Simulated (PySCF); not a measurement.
Species: C3H3N3.
Numbering: `[cH:1]1[cH:2][n:3][n:4][cH:5][n:6]1`

Structure used (PBE0-D3(BJ)/def2-SVP), in Å, numbered top down from 1:
```xyz
9
C3H3N3 angstrom
C     -0.7481   -0.7134    0.2930
C     -1.0010    0.6451    0.0800
N     -0.0325    1.4759   -0.2830
N      1.1837    0.9968   -0.4412
C      1.3870   -0.2997   -0.2299
N      0.4716   -1.1977    0.1356
H     -1.5445   -1.4049    0.5926
H     -1.9979    1.0790    0.2018
H      2.4144   -0.6506   -0.3746
```

Probes without a nucleus sit at each ring's centroid and 1 Å off its mean plane on both sides; NICS is minus the shielding there, NICSzz its component along the normal. Level: GIAO PBE0/pcSseg-1 (PySCF, non-relativistic, gas phase) on the PBE0-D3(BJ)/def2-SVP geometry, one conformer.

Ring bond lengths (Å), with Mayer bond orders in brackets: C1–C2 1.398 (1.32), C2–N3 1.327 (1.49), N3–N4 1.317 (1.32), N4–C5 1.329 (1.48), C5–N6 1.333 (1.41), N6–C1 1.322 (1.49).

What do the NICS probes read (ppm)?

```json
{"ring": "C1–C2–N3–N4–C5–N6", "type": "6-membered ring with 3 N; formal bonds all aromatic", "NICS(0)": "-3.8", "NICS(1), two faces": "-11.0 / -11.0", "NICS(1)zz, two faces": "-27.8 / -27.8", "rms pucker (Å)": "0.00", "centre to ring atoms, mean (Å)": "1.34"}
```

What do they say, and how far can they be read as aromaticity?

- C1–C2–N3–N4–C5–N6: mean NICS(1)zz -27.8 ppm, shielded. For a flat ring without four-coordinate atoms the NICS criterion counts such a value as aromatic. NICS(0) lies 7 ppm above the mean NICS(1).

What does the geometric index give? HOMA takes Krygowski's 1993 parameters.

- C1–C2–N3–N4–C5–N6: HOMA 0.99; the largest term is that of C1–C2, α(R − Ropt)² = 0.03. The geometric and the magnetic index point the same way.

What is the mean of the two in-plane components of NICS at the first NICS(1) probe listed for ring C1–C2–N3–N4–C5–N6, 1 Å off the ring?

The isotropic value is a third of the trace: (3 × -11.0 − (-27.8))/2 = -2.6 ppm.

How do the values depend on the level or the medium?

```tsv
level	NICS(0), C1–C2–N3–N4–C5–N6	mean NICS(1)zz, C1–C2–N3–N4–C5–N6
PBE0/pcSseg-1, gas	-3.8	-27.8
mPW1PW91/pcSseg-2, gas	-3.6	-28.2
BLYP/pcSseg-2, gas	-3.2	-26.9
BP86/pcSseg-2, gas	-3.2	-27.1
HF/pcSseg-2, gas	-4.6	-30.5
LDA/pcSseg-2, gas	-2.8	-27.1
OPBE/pcSseg-2, gas	-3.5	-27.3
PBE/pcSseg-2, gas	-3.1	-27.1
```

The geometry is the same throughout.

Time and hardware: 8 timed runs behind this (inputs of 9 atoms) needed 13 to 44 s of wall time each (median 36 s), on one thread of Arm Neoverse N1 or Arm Neoverse V1. For example: HF/pcSseg-2 NMR shielding, 13 s; PBE0/pcSseg-1 NMR shielding, 15 s; OPBE/pcSseg-2 NMR shielding, 36 s; BP86/pcSseg-2 NMR shielding, 36 s; PBE/pcSseg-2 NMR shielding, 38 s; mPW1PW91/pcSseg-2 NMR shielding, 44 s. The times give a sense of scale, and aren't a controlled comparison. The hosts were shared with other jobs.
